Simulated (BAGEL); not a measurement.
# AlHF (SMILES [F][AlH]): UHF/STO-3G (density fitting with qzvpp-jkfit)

Aim: the vertical ionisation energy of AlHF at UHF/STO-3G (density fitting with qzvpp-jkfit), from 2 runs. 

The calculation is run with BAGEL 1.2.2.

2 further runs of the same task are left out: 2 set aside as unsound or not needed.

## 1. The molecule

The species is AlHF (3 atoms), meant as a doublet with charge 0. SMILES: `[F][AlH]`. The coordinates come from a PBE0-D4/def2-TZVP relaxation.

Bond lengths: F1–Al2 1.656 Å, Al2–H3 1.607 Å. Angles: F1–Al2–H3 115.5°.

## 2. A single-point energy at UHF/STO-3G (density fitting with qzvpp-jkfit)

calc.json

```json
{ "bagel": [

{
  "title": "molecule",
  "basis": "sto-3g",
  "df_basis": "qzvpp-jkfit",
  "angstrom": true,
  "geometry": [
    { "atom": "F", "xyz": [    0.907100,    0.893200,    0.585600 ] },
    { "atom": "Al", "xyz": [   -0.432500,    0.318000,   -0.199500 ] },
    { "atom": "H", "xyz": [   -0.485400,   -1.276100,   -0.399300 ] }
  ]
},
{ "title": "uhf", "nopen": 1 },
{ "title": "print", "file": "orbitals.molden", "orbitals": true }

]}
```

Run with:

```bash
$ BAGEL_NUM_THREADS=1 BAGEL calc.json > calc.out
```

Log:

```text
* using 1 threads per process

  ===============================================================
  ===============================================================

  *** Geometry ***

  { "atom" : "F", "xyz" : [      1.714171,      1.687903,      1.106624 ] },
  { "atom" : "Al", "xyz" : [     -0.817307,      0.600933,     -0.377000 ] },
  { "atom" : "H", "xyz" : [     -0.917273,     -2.411480,     -0.754568 ] },

  Number of auxiliary basis functions:      223

  Since a DF basis is specified, we compute 2- and 3-index integrals:
    o Being stored without compression. Storage requirement is 0.000 GB

  Number of basis functions:       15
  Number of electrons      :       23

    * METHOD: MOLECULE                             0.02

  *** Open-shell HF ***

  === Nuclear Repulsion ===
    43.3969464936

      * DIIS with orbital gradients will be used.

  === UHF iteration (sto-3g) ===
      0       -337.50647911          0.04895444           0.00
      1       -337.57996149          0.01371352           0.00
      2       -337.58691622          0.00434932           0.00
      3       -337.58806698          0.00207901           0.00
      4       -337.58866880          0.00034357           0.00
      5       -337.58873681          0.00015809           0.00
      6       -337.58875492          0.00005674           0.00
      7       -337.58875771          0.00001245           0.00
      8       -337.58875773          0.00000351           0.00
      9       -337.58875775          0.00000205           0.00
     10       -337.58875775          0.00000106           0.00
     11       -337.58875775          0.00000018           0.00
     12       -337.58875775          0.00000008           0.00
     13       -337.58875775          0.00000001           0.00
     14       -337.58875775          0.00000000           0.00
    * SCF iteration converged.

    * S^2 (UHF) is 0.7599

    * Permanent dipole moment:
           (    0.672458,    -0.358474,     0.324584) a.u.

    * METHOD: UHF                                  0.05

    * METHOD: PRINT                                0.00

  ===============================================================
```

It took 0.38 s on 1 thread of Intel Xeon 6975P-C (Granite Rapids), shared host; peak memory 0.14 GiB.

## 3. The singlet cation at the same level

job.json

```json
{ "bagel": [

{
  "title": "molecule",
  "basis": "sto-3g",
  "df_basis": "qzvpp-jkfit",
  "angstrom": true,
  "geometry": [
    { "atom": "F", "xyz": [       0.907100,       0.893200,       0.585600 ] },
    { "atom": "Al", "xyz": [      -0.432500,       0.318000,      -0.199500 ] },
    { "atom": "H", "xyz": [      -0.485400,      -1.276100,      -0.399300 ] }
  ]
},

{ "title": "hf", "charge": 1 },

{ "title": "print", "file": "orbitals.molden", "orbitals": true }

]}
```

Run with:

```bash
$ BAGEL_NUM_THREADS=1 BAGEL job.json > job.out
```

Log:

```text
* using 1 threads per process

  ===============================================================
  ===============================================================

  *** Geometry ***

  { "atom" : "F", "xyz" : [      1.714171,      1.687903,      1.106624 ] },
  { "atom" : "Al", "xyz" : [     -0.817307,      0.600933,     -0.377000 ] },
  { "atom" : "H", "xyz" : [     -0.917273,     -2.411480,     -0.754568 ] },

  Number of auxiliary basis functions:      223

  Since a DF basis is specified, we compute 2- and 3-index integrals:
    o Being stored without compression. Storage requirement is 0.000 GB

  Number of basis functions:       15
  Number of electrons      :       23

    * METHOD: MOLECULE                             0.03

  *** RHF ***

  === Nuclear Repulsion ===
    43.3969464936

      * DIIS with orbital gradients will be used.

  === RHF iteration (sto-3g) ===
      0       -337.32651627          0.03287753           0.00
      1       -337.40630478          0.01763799           0.00
      2       -337.42511984          0.00254357           0.00
      3       -337.42601625          0.00071560           0.00
      4       -337.42611031          0.00023782           0.00
      5       -337.42612248          0.00003179           0.00
      6       -337.42612264          0.00000412           0.00
      7       -337.42612264          0.00000133           0.00
      8       -337.42612264          0.00000056           0.00
      9       -337.42612264          0.00000016           0.00
     10       -337.42612264          0.00000004           0.00
     11       -337.42612264          0.00000000           0.00
    * SCF iteration converged.

    * Permanent dipole moment:
           (    1.806390,    -0.045154,     0.970504) a.u.

    * METHOD: HF                                   0.04

    * METHOD: PRINT                                0.00

  ===============================================================
```

Run time: 0.38 s. Hardware: 1 thread of Intel Xeon 6975P-C (Granite Rapids), shared host; peak memory 0.14 GiB.

## 4. Results

Level: UHF/STO-3G (density fitting with qzvpp-jkfit).

| quantity | value |
| --- | --- |
| doublet AlHF: total energy | -337.58876 Eh |
| doublet AlHF: dipole moment | 2.11 D |
| doublet AlHF: ⟨S²⟩ | 0.760 |
| singlet cation: total energy | -337.42612 Eh |
| singlet cation: HOMO energy | -17.88 eV |
| singlet cation: LUMO energy | -4.07 eV |
| singlet cation: HOMO–LUMO gap | 13.81 eV |
| vertical ionisation energy (to the singlet cation) | 4.426 eV |

What this shows: Removing an electron at fixed nuclei costs 4.43 eV (102 kcal/mol). Only the singlet of the ionised species was computed; a triplet could lie lower. In a minimal basis such a difference can be off by several eV, whatever the method.
